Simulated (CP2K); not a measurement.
**wB97X/aug-cc-pVTZ run of [NH2]− (SMILES [NH2-])**

Aim: the energy change on altering one bond length of [NH2]− at wB97X/aug-cc-pVTZ, from 2 runs. 

The calculation is run with CP2K 2026.2.

**1. The structure to begin with**

[NH2]−: 3 atoms, total charge -1, spin state singlet. SMILES: `[NH2-]`. The coordinates come from a PBE0-D4/def2-TZVPD relaxation.

Bond lengths: N1–H2 1.027 Å, N1–H3 1.027 Å. Angles: H2–N1–H3 101.8°.

**2. A single-point energy at wB97X/aug-cc-pVTZ**

File calc.inp:

```
&FORCE_EVAL
 METHOD Quickstep
 &DFT
  BASIS_SET_FILE_NAME ./aug_cc_pvtz.basis
  POTENTIAL_FILE_NAME POTENTIAL
  CHARGE -1
  MULTIPLICITY 1
  &QS
   METHOD GAPW
   EPS_DEFAULT 1.0E-10
  &END QS
  &MGRID
   CUTOFF 280
   REL_CUTOFF 50
   NGRIDS 4
  &END MGRID
  &POISSON
   PERIODIC NONE
   POISSON_SOLVER WAVELET
  &END POISSON
  &SCF
   SCF_GUESS ATOMIC
   EPS_SCF 1.0E-07
   MAX_SCF 150
   ADDED_MOS 3
   &DIAGONALIZATION
    ALGORITHM STANDARD
   &END DIAGONALIZATION
   &MIXING
    METHOD DIRECT_P_MIXING
    ALPHA 0.4
   &END MIXING
  &END SCF
  &XC
   &XC_FUNCTIONAL
    &HYB_GGA_XC_WB97X
    &END HYB_GGA_XC_WB97X
   &END XC_FUNCTIONAL
   &HF
    FRACTION 1.0
    &SCREENING
     EPS_SCHWARZ 1.0E-10
     SCREEN_ON_INITIAL_P F
    &END SCREENING
    &INTERACTION_POTENTIAL
     POTENTIAL_TYPE MIX_CL
     SCALE_COULOMB 0.157706
     SCALE_LONGRANGE 0.842294
     OMEGA 0.3
    &END INTERACTION_POTENTIAL
    &MEMORY
     MAX_MEMORY 1050
    &END MEMORY
   &END HF
  &END XC
  &PRINT
   &MOMENTS
    PERIODIC F
    REFERENCE COM
    MAX_MOMENT 1
   &END MOMENTS
   &MO ON
    ENERGIES T
    OCCUPATION_NUMBERS T
    NDIGITS 6
    &EACH
     QS_SCF 0
    &END EACH
    ADD_LAST NUMERIC
   &END MO
   &LOWDIN ON
   &END LOWDIN
   &HIRSHFELD OFF
   &END HIRSHFELD
   &MO_MOLDEN ON
    NDIGITS 8
   &END MO_MOLDEN
  &END PRINT
 &END DFT
 &SUBSYS
  &CELL
   ABC [angstrom] 13 13 13
   PERIODIC NONE
  &END CELL
  &COORD
   N      6.904950     6.195500     6.746700
   H      6.688250     7.199700     6.734000
   H      6.095050     5.800300     6.253300
  &END COORD
  &KIND N
   BASIS_SET aug-cc-pVTZ
   POTENTIAL ALL
   LEBEDEV_GRID 194
   RADIAL_GRID 100
  &END KIND
  &KIND H
   BASIS_SET aug-cc-pVTZ
   POTENTIAL ALL
   LEBEDEV_GRID 194
   RADIAL_GRID 100
  &END KIND
 &END SUBSYS
&END FORCE_EVAL

&GLOBAL
 PROJECT calc
 RUN_TYPE ENERGY
 PRINT_LEVEL MEDIUM
&END GLOBAL
```

Launch:

```console
OMP_NUM_THREADS=1 cp2k.psmp -i calc.inp > calc.out 2>&1
```

Standard output:

```text
CP2K| version string:                                       CP2K version 2026.2
[...]
 GLOBAL| Method name                                                        CP2K
[...]
 GLOBAL| Run type                                                         ENERGY
[...]
 DFT| Spin restricted Kohn-Sham (RKS) calculation                            RKS
 DFT| Multiplicity                                                             1
[...]
 DFT| Charge                                                                  -1
[...]
 FUNCTIONAL| HYB_GGA_XC_WB97X:
[...]
 QS| Method:                                                                GAPW
[...]
 QS| Density cutoff [a.u.]:                                                140.0
[...]
 QS| Relative density cutoff [a.u.]:                                        25.0
[...]
                             - Atoms:                                          3
[...]
                             - Spherical basis functions:                     92
[...]
 Number of electrons:                                                         10
[...]
     1 P_Mix/Diag. 0.40E+00    5.9    42.04685633       -59.1805872012 -5.92E+01
[...]
    24 DIIS/Diag.  0.47E-07    2.4     0.00000010       -55.9076600292  2.84E-14
  *** SCF run converged in    24 steps ***
[...]
  Overlap energy of the core charge distribution:               0.00000024186392
  Self energy of the core charge distribution:                -50.62052466092338
  Core Hamiltonian energy:                                     -6.35047755356959
  Hartree energy:                                              17.36029984616955
  Exchange-correlation energy:                                 -1.88052600076825
  Hartree-Fock Exchange energy:                                -2.45111915678595
[...]
                     Mulliken Population Analysis
 #  Atom  Element  Kind  Atomic population                           Net charge
       1     N        1          8.204060                             -1.204060
       2     H        2          0.898181                              0.101819
       3     H        2          0.897759                              0.102241
 # Total charge                             10.000000                 -1.000000
[...]
  Dipole moment [Debye]
    X= -0.1160403E+01 Y=  0.6884661E+00 Z= -0.5736198E+00  Total=      1.4661377
 ENERGY| Total FORCE_EVAL ( QS ) energy [hartree]            -55.907660029176014
[...]
```

Wall time 66 s (1 thread of Arm Neoverse V2, shared host); peak memory 1 GiB.

**3. The distorted shape, same level**

File molecule.inp:

```
&GLOBAL
 PROJECT molecule
 RUN_TYPE ENERGY
 PRINT_LEVEL MEDIUM
&END

&FORCE_EVAL
 METHOD QS
 &DFT
  BASIS_SET_FILE_NAME ./aug_cc_pvtz.basis
  POTENTIAL_FILE_NAME POTENTIAL
  CHARGE -1
  # Quickstep
  &QS
   METHOD GAPW
   EPS_DEFAULT 1.0E-10
  &END
  &MGRID
   CUTOFF 280
   REL_CUTOFF 50
   NGRIDS 4
  &END
  &POISSON
   PERIODIC NONE
   POISSON_SOLVER WAVELET
  &END
  # self-consistent field
  &SCF
   SCF_GUESS ATOMIC
   EPS_SCF 1.0E-07
   MAX_SCF 100
   ADDED_MOS 3
   &DIAGONALIZATION
    ALGORITHM STANDARD
   &END
   &MIXING
    METHOD DIRECT_P_MIXING
    ALPHA 0.4
   &END
  &END
  &XC
   &XC_FUNCTIONAL
    &HYB_GGA_XC_WB97X
    &END
   &END
   &HF
    FRACTION 1.0
    &SCREENING
     EPS_SCHWARZ 1.0E-10
    &END
    &INTERACTION_POTENTIAL
     POTENTIAL_TYPE MIX_CL
     SCALE_COULOMB 0.157706
     SCALE_LONGRANGE 0.842294
     OMEGA 0.3
    &END
    &MEMORY
     MAX_MEMORY 1050
    &END
   &END
  &END
  # extra output
  &PRINT
   &MOMENTS
    PERIODIC F
    REFERENCE COM
    MAX_MOMENT 1
   &END
   &MO ON
    ENERGIES T
    OCCUPATION_NUMBERS T
    NDIGITS 6
    &EACH
     QS_SCF 0
    &END
    ADD_LAST NUMERIC
   &END
   &LOWDIN ON
   &END
   &HIRSHFELD OFF
   &END
  &END
 &END
 # structure
 &SUBSYS
  # box in angstrom
  &CELL
   ABC 13.2 13.2 13.2
   PERIODIC NONE
  &END
  &COORD
   N      7.004950     6.220186     6.846700
   H      6.755746     7.375014     6.832095
   H      6.195050     5.824986     6.353300
  &END
  &KIND N
   BASIS_SET aug-cc-pVTZ
   POTENTIAL ALL
   LEBEDEV_GRID 194
   RADIAL_GRID 100
  &END
  &KIND H
   BASIS_SET aug-cc-pVTZ
   POTENTIAL ALL
   LEBEDEV_GRID 194
   RADIAL_GRID 100
  &END
 &END
&END
```

Launch:

```console
OMP_NUM_THREADS=1 cp2k.psmp molecule.inp > molecule.out
```

Standard output:

```text
CP2K| version string:                                       CP2K version 2026.2
[...]
 GLOBAL| Method name                                                        CP2K
[...]
 GLOBAL| Run type                                                         ENERGY
[...]
 DFT| Spin restricted Kohn-Sham (RKS) calculation                            RKS
 DFT| Multiplicity                                                             1
[...]
 DFT| Charge                                                                  -1
[...]
 FUNCTIONAL| HYB_GGA_XC_WB97X:
[...]
 QS| Method:                                                                GAPW
[...]
 QS| Density cutoff [a.u.]:                                                140.0
[...]
 QS| Relative density cutoff [a.u.]:                                        25.0
[...]
                             - Atoms:                                          3
[...]
                             - Spherical basis functions:                     92
[...]
 Number of electrons:                                                         10
[...]
     1 P_Mix/Diag. 0.40E+00    6.0    39.84405252       -59.0644455953 -5.91E+01
[...]
    24 DIIS/Diag.  0.11E-06    2.6     0.00000008       -55.8945075625 -2.84E-14
  *** SCF run converged in    24 steps ***
[...]
  Overlap energy of the core charge distribution:               0.00000012158170
  Self energy of the core charge distribution:                -50.62052466092338
  Core Hamiltonian energy:                                     -6.51322761938020
  Hartree energy:                                              17.52031647757695
  Exchange-correlation energy:                                 -1.84320474717919
  Hartree-Fock Exchange energy:                                -2.43712489379822
[...]
                     Mulliken Population Analysis
 #  Atom  Element  Kind  Atomic population                           Net charge
       1     N        1          8.203661                             -1.203661
       2     H        2          0.892167                              0.107833
       3     H        2          0.904172                              0.095828
 # Total charge                             10.000000                 -1.000000
[...]
  Dipole moment [Debye]
    X= -0.1029281E+01 Y=  0.3643996E+00 Z= -0.5378275E+00  Total=      1.2171547
 ENERGY| Total FORCE_EVAL ( QS ) energy [hartree]            -55.894507562486595
[...]
```

Wall time 65 s (1 thread of Arm Neoverse V2, shared host); peak memory 1 GiB.

**4. Results**

Level: wB97X/aug-cc-pVTZ.

| quantity | value |
| --- | --- |
| first shape: total energy | -55.90766 Eh |
| first shape: HOMO energy | -0.91 eV |
| first shape: LUMO energy | 4.69 eV |
| first shape: HOMO–LUMO gap (to an unbound level, set by the basis) | 5.60 eV |
| distorted shape: total energy | -55.89451 Eh |
| distorted shape: HOMO energy | -0.98 eV |
| distorted shape: LUMO energy | 4.69 eV |
| distorted shape: HOMO–LUMO gap (to an unbound level, set by the basis) | 5.67 eV |
| energy change with the N1–H2 bond stretched from 1.027 to 1.182 Å | 0.358 eV |

With the N1–H2 bond stretched from 1.027 to 1.182 Å the energy rises by 0.36 eV (8.3 kcal/mol). The first shape isn't relaxed at this level, so the change isn't measured from a minimum.
